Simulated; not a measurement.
Program: an electronic-structure code.

input.yaml

```yaml
crystal:
  periodic: [false, false, false]
  atoms:
    - { symbol: Si, position_ang: [0.339181, 0.032769, -0.051553] }
    - { symbol: Cl, position_ang: [0.306596, -0.159463, 2.028906] }
    - { symbol: H, position_ang: [1.784054, 0.054116, -0.420762] }
    - { symbol: H, position_ang: [-0.296213, 1.311836, -0.449814] }
    - { symbol: H, position_ang: [-0.295005, -1.159504, -0.671053] }
    - { symbol: O, position_ang: [-2.562144, 0.031159, 0.720169] }
    - { symbol: H, position_ang: [-2.775441, -0.908709, 0.725264] }
    - { symbol: H, position_ang: [-2.158029, 0.168095, 1.586542] }
basis:
  gaussian: { orbitals: def2-SVP }
hamiltonian:
  xc: pbe0
  dispersion: d4
neb:
  order_check: false
  images: 9
  f_tol: 0.05
  max_iterations: 8
  final_atoms:
    - { symbol: Si, position_ang: [0.339181, 0.032769, -0.051553] }
    - { symbol: Cl, position_ang: [0.306596, -0.159463, 2.028906] }
    - { symbol: H, position_ang: [1.784054, 0.054116, -0.420762] }
    - { symbol: H, position_ang: [-0.296213, 1.311836, -0.449814] }
    - { symbol: H, position_ang: [-0.295005, -1.159504, -0.671053] }
    - { symbol: O, position_ang: [-2.562144, 0.031159, 0.720169] }
    - { symbol: H, position_ang: [-2.775441, -0.908709, 0.725264] }
    - { symbol: H, position_ang: [-2.158029, 0.168095, 1.586542] }
  initial_path: idpp
```

Launched with:

```bash
$ dft run input.yaml --threads 1 --pin off --max-ram 2048MiB --backend cpu --events-out ev --progress --plain --runs-dir out
```

Does this input run?

The program refused the input.

```
Error: invalid value for `neb.final_atoms`: is identical to crystal.atoms — the two endpoints must differ for a path to exist
```

The PBE0-D4/def2-SVP path search behind this (8 atoms in its input) lasted 0.03 s of wall time on one thread of Arm Neoverse V1. The host was shared, so the time is rough. The program was a development build.
